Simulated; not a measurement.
Gas-phase reaction in SMILES: CCCO -> [CH2]C (C2H5) + O[CH2] (CH3O) (the C-C bond breaks)

Wanted: bond dissociation energy (electronic), in kcal/mol. Set-up: non-relativistic; UHF or UKS for open shells; no dispersion term unless named; no spin-orbit coupling; frozen cores in correlated levels. Basis-set limits of correlation are two-point, X^-3; Hartree-Fock from the larger set. The bracket is a focal-point correction in the basis named. Ab initio and DFT rows: single points at B3LYP-D3(BJ) geometries.

```json
[
 {"species": "CCCO", "coefficient": "-1", "E at HF/3-21G, Eh": "-192.04166", "E at B3LYP/def2-TZVPD, Eh": "-194.43975"},
 {"species": "[CH2]C (C2H5)", "coefficient": "+1", "E at HF/3-21G, Eh": "-78.16307", "E at B3LYP/def2-TZVPD, Eh": "-79.19286"},
 {"species": "[CH2]O (CH3O)", "coefficient": "+1", "E at HF/3-21G, Eh": "-113.77252", "E at B3LYP/def2-TZVPD, Eh": "-115.11579"}
]
```

Coupled cluster is a level with limits of its own, used here on species with T1 under 0.025 (0.045 for open shells) and stable references: RI-MP2/CBS(aug-cc-pVTZ,aug-cc-pVQZ)+[CCSD(T)-MP2]/aug-cc-pVTZ. Value to compare with, RI-MP2/CBS(aug-cc-pVTZ,aug-cc-pVQZ)+[CCSD(T)-MP2]/aug-cc-pVTZ: 92.0 kcal/mol. 1 Eh = 627.5095 kcal/mol.

Problem. Compute it at each level from the table, and compare with RI-MP2/CBS(aug-cc-pVTZ,aug-cc-pVQZ)+[CCSD(T)-MP2]/aug-cc-pVTZ.

Solution. 
- HF/3-21G: the sum of coefficient times E is 0.10607 Eh, or 66.56 kcal/mol. Result: 66.6 kcal/mol. Its difference against RI-MP2/CBS(aug-cc-pVTZ,aug-cc-pVQZ)+[CCSD(T)-MP2]/aug-cc-pVTZ is -25.4 kcal/mol.
- B3LYP/def2-TZVPD: the sum of coefficient times E is 0.13110 Eh, or 82.27 kcal/mol. Result: 82.3 kcal/mol. Its difference against RI-MP2/CBS(aug-cc-pVTZ,aug-cc-pVQZ)+[CCSD(T)-MP2]/aug-cc-pVTZ is -9.7 kcal/mol.
